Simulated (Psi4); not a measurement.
**CAM-B3LYP/aug-cc-pVDZ run of [NO3]− (nitrate)**

What is the vertical ionisation energy of [NO3]− (nitrate) at CAM-B3LYP/aug-cc-pVDZ? 

Program for the calculation: Psi4 1.11.

**1. The system as given**

[NO3]− has 4 atoms, charge -1, and is taken as a singlet. SMILES: `O=[N+]([O-])[O-]`. The shape is that of a PBE0-D4/def2-TZVPD optimisation.

Bond lengths: O1–N2 1.247 Å, N2–O3 1.247 Å, N2–O4 1.247 Å. Angles: O1–N2–O3 120.0°, O1–N2–O4 120.0°, O3–N2–O4 120.0°.

**2. The energy at CAM-B3LYP/aug-cc-pVDZ**

no3.xyz

```xyz
4
NO3
O      0.296520     0.524040     1.091530
N      0.000000     0.000000     0.000000
O      0.470440    -1.113360    -0.305120
O     -0.766950     0.589330    -0.786420
```

calc.py

```python
import psi4

psi4.set_memory(1600000000)
psi4.set_num_threads(1)
psi4.set_output_file('run.log', False)

with open('no3.xyz') as f:
    atoms = ''.join(f.readlines()[2:])
m = psi4.geometry('-1 1\n' + atoms + 'symmetry c1')

psi4.set_options({
    'puream': True,
    'e_convergence': 1e-09,
    'd_convergence': 1e-08,
    'scf_type': 'pk',
    'dft_radial_points': 99,
    'dft_spherical_points': 590,
})

energy_value, wavefunction = psi4.energy('cam-b3lyp/aug-cc-pVDZ', return_wfn=True)
psi4.oeprop(wavefunction, 'WIBERG_LOWDIN_INDICES', 'MAYER_INDICES', 'LOWDIN_CHARGES')
print(f'cam-b3lyp/aug-cc-pVDZ energy: {energy_value:.10f} Eh')
for k, v in sorted(psi4.core.scalar_variables().items()):
    print(f'{k:45s} {v:18.10f}')
```

Launch:

```console
python calc.py
```

run.log:

```text
[...]
  Running in c1 symmetry.
[...]
  Nuclear repulsion =  118.372543486432107
[...]
  Multiplicity = 1
[...]
  Nalpha       = 16
  Nbeta        = 16
[...]
    Number of basis functions: 92
[...]
   @RKS iter   1:  -280.04940058960551   -2.52260e-01   9.63906e-03 DIIS/ADIIS
[...]
   @RKS iter  10:  -280.32894686398470   -1.36424e-11   1.91862e-09 DIIS
[...]
    Orbital Energies [Eh]
    ---------------------
    Doubly Occupied:
       1A    -19.018200     2A    -19.018199     3A    -19.018163
       4A    -14.459620     5A     -1.122773     6A     -0.898979
       7A     -0.898978     8A     -0.467229     9A     -0.410741
      10A     -0.379323    11A     -0.379323    12A     -0.182362
      13A     -0.182361    14A     -0.156418    15A     -0.156418
      16A     -0.106056
[...]
  @RKS Final Energy:  -280.32894686398470
   => Energetics <=
    Nuclear Repulsion Energy =            118.3725434864321073
    One-Electron Energy =                -627.0462098306772987
    Two-Electron Energy =                 252.5734240762368472
    DFT Exchange-Correlation Energy =     -24.2287045959763567
    Empirical Dispersion Energy =           0.0000000000000000
    VV10 Nonlocal Energy =                  0.0000000000000000
    Total Energy =                       -280.3289468639846973
[...]
 Multipole Moments:
 ------------------------------------------------------------------------------------
     Multipole            Electronic (a.u.)      Nuclear  (a.u.)        Total (a.u.)
 ------------------------------------------------------------------------------------
 L = 1.  Multiply by 2.5417464519 to convert [e a0] to [Debye]
 Dipole X            :         -0.0000025            0.0000000           -0.0000025
 Dipole Y            :         -0.0000008            0.0000000           -0.0000008
 Dipole Z            :          0.0000029           -0.0000000            0.0000029
 Magnitude           :                                                    0.0000039
[...]
```

On the terminal:

```text
cam-b3lyp/aug-cc-pVDZ energy: -280.3289468640 Eh
CURRENT ENERGY                                   -280.3289468640
CURRENT REFERENCE ENERGY                         -280.3289468640
DD SOLVATION ENERGY                                 0.0000000000
DFT FUNCTIONAL TOTAL ENERGY                      -280.3289468640
DFT TOTAL ENERGY                                 -280.3289468640
DFT VV10 ENERGY                                     0.0000000000
DFT XC ENERGY                                     -24.2287045960
GRID ELECTRONS ALPHA                               16.0000000554
GRID ELECTRONS BETA                                16.0000000554
GRID ELECTRONS TOTAL                               32.0000001109
NUCLEAR REPULSION ENERGY                          118.3725434864
ONE-ELECTRON ENERGY                              -627.0462098307
PCM POLARIZATION ENERGY                             0.0000000000
PE ENERGY                                           0.0000000000
SCF ITERATION ENERGY                             -280.3289468640
SCF ITERATIONS                                     10.0000000000
SCF TOTAL ENERGY                                 -280.3289468640
TWO-ELECTRON ENERGY                               252.5734240762
XC GRID RADIAL POINTS                              99.0000000000
XC GRID SPHERICAL POINTS                          590.0000000000
XC GRID TOTAL POINTS                           228389.0000000000
```

Run time: 7.5 s. Hardware: 1 thread of AMD EPYC 9R45 (Zen 5), shared host; peak memory 1 GiB.

**3. Doublet neutral NO3 at the same level**

input.inp

```
memory 1.6 GB

molecule molecule1 {
  0 2
  O      0.296520     0.524040     1.091530
  N      0.000000     0.000000     0.000000
  O      0.470440    -1.113360    -0.305120
  O     -0.766950     0.589330    -0.786420
  symmetry c1
}

set basis aug-cc-pVDZ
set reference uks
set puream true
set e_convergence 1e-09
set d_convergence 1e-08
set scf_type pk
set dft_radial_points 99
set dft_spherical_points 590
set maxiter 100

E, wfn = energy('cam-b3lyp', return_wfn=True)
oeprop(wfn, 'QUADRUPOLE', 'DIPOLE', 'LOWDIN_CHARGES', title='CAM-B3LYP')
```

Launch:

```console
psi4 -n 1 input.inp input.out
```

input.out:

```text
[...]
  Running in c1 symmetry.
[...]
  Nuclear repulsion =  118.372543486432107
[...]
  Multiplicity = 2
[...]
  Nalpha       = 16
  Nbeta        = 15
[...]
    Number of basis functions: 92
[...]
   @UKS iter   1:  -280.01966654673339   -2.22526e-01   7.21455e-03 ADIIS/DIIS
[...]
   @UKS iter  11:  -280.17322707860131   -1.28466e-11   3.72592e-09 DIIS
[...]
   @S^2 Observed:                7.584445901E-01
[...]
    Orbital Energies [Eh]
    ---------------------
    Alpha Occupied:
       1A    -19.364203     2A    -19.364202     3A    -19.364164
       4A    -14.765386     5A     -1.441172     6A     -1.225667
       7A     -1.225667     8A     -0.780061     9A     -0.711062
      10A     -0.694272    11A     -0.694271    12A     -0.516251
      13A     -0.516250    14A     -0.468122    15A     -0.468122
      16A     -0.454590
    Alpha Virtual:
      17A     -0.069582    18A      0.034322    19A      0.080972
      20A      0.080972    21A      0.105392    22A      0.160604
      23A      0.160604    24A      0.163439    25A      0.179645
[...]
  @UKS Final Energy:  -280.17322707860131
   => Energetics <=
    Nuclear Repulsion Energy =            118.3725434864321073
    One-Electron Energy =                -617.2823522589771983
    Two-Electron Energy =                 242.7051593208795168
    DFT Exchange-Correlation Energy =     -23.9685776269357440
    Empirical Dispersion Energy =           0.0000000000000000
    VV10 Nonlocal Energy =                  0.0000000000000000
    Total Energy =                       -280.1732270786013146
[...]
 Multipole Moments:
 ------------------------------------------------------------------------------------
     Multipole            Electronic (a.u.)      Nuclear  (a.u.)        Total (a.u.)
 ------------------------------------------------------------------------------------
 L = 1.  Multiply by 2.5417464519 to convert [e a0] to [Debye]
 Dipole X            :         -0.0000071            0.0000000           -0.0000071
 Dipole Y            :          0.0000019            0.0000000            0.0000019
 Dipole Z            :         -0.0000022           -0.0000000           -0.0000023
 Magnitude           :                                                    0.0000077
 L = 2.  Multiply by 1.3450342976 to convert [e a0^2] to [Debye ang]
 Quadrupole XX       :        -41.5481207           25.6388229          -15.9092978
 Quadrupole XY       :         24.0813136          -23.4366808            0.6446328
[...]
```

Wall time 12 s (1 thread of AMD EPYC 9R45 (Zen 5), shared host); peak memory 1 GiB.

**4. Outcome**

At CAM-B3LYP/aug-cc-pVDZ:

| quantity | value |
| --- | --- |
| singlet [NO3]−: total energy | -280.32895 Eh |
| singlet [NO3]−: HOMO energy | -2.89 eV |
| singlet [NO3]−: LUMO energy | 5.78 eV |
| singlet [NO3]−: HOMO–LUMO gap (to an unbound level, set by the basis) | 8.66 eV |
| doublet neutral NO3: total energy | -280.17323 Eh |
| doublet neutral NO3: dipole moment | 0.00 D |
| doublet neutral NO3: HOMO energy (highest over α and β) | -12.05 eV |
| doublet neutral NO3: LUMO energy (lowest over α and β) | -5.68 eV |
| doublet neutral NO3: ⟨S²⟩ | 0.758 |
| vertical detachment energy (to the doublet neutral) | 4.237 eV |

In words: Removing an electron at fixed nuclei costs 4.24 eV (98 kcal/mol). −ε(HOMO) before ionisation, 2.89 eV, is 1.35 eV below this ionisation energy.
